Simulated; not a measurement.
# BCl2 (SMILES Cl[B]Cl): RPA@PBE0/def2-TZVP

Aim: the vertical ionisation energy of BCl2 at RPA@PBE0/def2-TZVP, from 2 runs. 

The results are computed with an electronic-structure code.

40 further runs of the same task are left out: 40 set aside as unsound or not needed.

## (1) The system as given

BCl2: 3 atoms, total charge 0, spin state doublet. As SMILES, `Cl[B]Cl`. The coordinates come from a PBE0-D4/def2-TZVP relaxation.

Bond lengths: Cl1–B2 1.720 Å, B2–Cl3 1.720 Å. Angles: Cl1–B2–Cl3 125.4°.

## (2) A single-point energy at RPA@PBE0/def2-TZVP

Input file run.yaml:

```yaml
crystal:
  periodic: [false, false, false]
  atoms:
    - {symbol: Cl, position_ang: [0.371500, -1.525600, 0.030000]}
    - {symbol: B, position_ang: [-0.463900, -0.050300, -0.256900]}
    - {symbol: Cl, position_ang: [0.081500, 1.511100, 0.213700]}
basis:
  gaussian:
    orbitals: def2-TZVP
accuracy: high
correlation:
  method: rpa
  frozen_orbitals: {B: 1, Cl: 5}
magnetization:
  spin_polarized: true
  initial_magnetization: 1
hamiltonian:
  xc: {name: PBE0}
```

Run with:

```bash
$ dft run run.yaml --threads 1 --pin off --max-ram 3480MiB --events-out events.jsonl --progress --plain --runs-dir runs
```

The log of the run:

```text
Warning: RAYON_NUM_THREADS=1 ignored (pool sized by the plan → 1); use --threads N
Functional definition: PBE0
  name "PBE0"
  parameter a = 0.25
  parameter kappa = 0.804
  parameter beta = 0.06672455060314922
  exchange = (1 - a)*pbe_x(kappa = kappa, mu = beta*pi^2/3) + a*exact_x
  correlation = pbe_c(beta = beta)
1585 factors; integrals over basis functions are off by at most 3.6e-9 eV
mean field evaluation 1: about -25712.7370 eV, gradient 9.1e0 eV
mean field evaluation 2: about -25712.8839 eV, gradient 8.8e0 eV
mean field evaluation 4: about -25713.3899 eV, gradient 2.1e0 eV
mean field evaluation 8: about -25713.4188 eV, gradient 4.6e-2 eV
mean field evaluation 16: about -25713.4188 eV, gradient 2.9e-5 eV
mean field -25713.41878192 eV, -944.9507110542 hartree, gradient 5.6e-8 eV, S^2 0.753315; 0 other end points of the search recorded, 0 dependent functions left out
11 core orbitals not correlated: weight in the atoms' cores, before any rotation towards them, 1.000 or more for the frozen orbitals, at most 0.000 for the correlated occupied ones
reference -25679.83030993 eV, -943.7163574759 hartree; 9, 8 occupied and 85, 86 virtual orbitals, 1585 factors
Total energy: -25698.05888468 eV, -944.3862452419 hartree
```

It took 15 s on 1 thread of Arm Neoverse V1, shared host; peak memory 0.36 GiB.

## (3) The singlet cation

Input file job.yaml:

```yaml
crystal:
  periodic: [false, false, false]
  atoms:
    - {symbol: Cl, position_ang: [0.371500, -1.525600, 0.030000]}
    - {symbol: B, position_ang: [-0.463900, -0.050300, -0.256900]}
    - {symbol: Cl, position_ang: [0.081500, 1.511100, 0.213700]}
basis:
  gaussian:
    orbitals: def2-TZVP
total_charge: 1
hamiltonian:
  xc: {name: PBE0}
correlation:
  method: rpa
  frozen_orbitals: {B: 1, Cl: 5}
accuracy: high
```

Run with:

```bash
$ dft run job.yaml --threads 1 --pin off --max-ram 3480MiB --events-out events.jsonl --progress --plain --runs-dir runs
```

The log of the run, shortened:

```text
Warning: RAYON_NUM_THREADS=1 ignored (pool sized by the plan → 1); use --threads N
[... 2 set-up lines as earlier in the session ...]
[...]
1585 factors; integrals over basis functions are off by at most 3.6e-9 eV
[...]
mean field -25704.56403442 eV, -944.6253050856 hartree, gradient 6.1e-8 eV, S^2 0.000000; 0 other end points of the search recorded, 0 dependent functions left out
11 core orbitals not correlated: weight in the atoms' cores, before any rotation towards them, 1.000 or more for the frozen orbitals, at most 0.000 for the correlated occupied ones
reference -25671.01541052 eV, -943.3924158975 hartree; 8, 8 occupied and 86, 86 virtual orbitals, 1585 factors
Total energy: -25689.22048003 eV, -944.0614398622 hartree
```

Run time: 9.6 s. Hardware: 1 thread of Arm Neoverse V1, shared host; peak memory 0.3 GiB.

## (4) Summary of results

At RPA@PBE0/def2-TZVP, 11 core orbitals frozen:

| quantity | value |
| --- | --- |
| doublet BCl2: total energy | -944.38625 Eh |
| doublet BCl2: RPA correlation energy (valence) | -669.9 mEh |
| doublet BCl2: ⟨S²⟩ of the reference determinant | 0.753 |
| singlet cation: total energy | -944.06144 Eh |
| singlet cation: RPA correlation energy (valence) | -669.0 mEh |
| vertical ionisation energy (to the singlet cation) | 8.838 eV |

The vertical ionisation energy comes to 8.84 eV (853 kJ/mol). Only the singlet of the ionised species was computed; a triplet could lie lower.
